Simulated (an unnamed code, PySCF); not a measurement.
Lewis adducts of In(Cl)3. All species are isolated molecules in the gas phase. One relaxed conformer stands for each flexible species; it need not be the lowest. Strings in code marks are SMILES.

Quantity: electronic binding energy of the ligand (relaxed singlet parts, no counterpoise or zero-point term), in kJ/mol.

Level 1: frozen-core CCSD(T)/def2-TZVPP // B3LYP-D3(BJ)/def2-SVP (unnamed code)
Level 2: B3LYP-D3(BJ)/def2-TZVP // B3LYP-D3(BJ)/def2-SVP (PySCF)
Level 3: PBE-D3(BJ)/def2-TZVP // B3LYP-D3(BJ)/def2-SVP (PySCF)
Level 4: frozen-core MP2/def2-TZVPP // B3LYP-D3(BJ)/def2-SVP (unnamed code)

```json
[
 {"species": "NH3: [In(Cl)3(NH3)]", "level 1": "131.8", "level 2": "128.3", "level 3": "124.1", "level 4": "136.9"},
 {"species": "CH3CN: [In(Cl)3(CH3CN)]", "level 1": "93.6", "level 2": "87.9", "level 3": "81.5", "level 4": "99.0"},
 {"species": "CH3OH: [In(Cl)3(CH3OH)]", "level 1": "100.7", "level 2": "96.6", "level 3": "89.8", "level 4": "104.7"},
 {"species": "O(CH3)2: [In(Cl)3(O(CH3)2)]", "level 1": "110.6", "level 2": "103.3", "level 3": "92.2", "level 4": "115.9"}
]
```
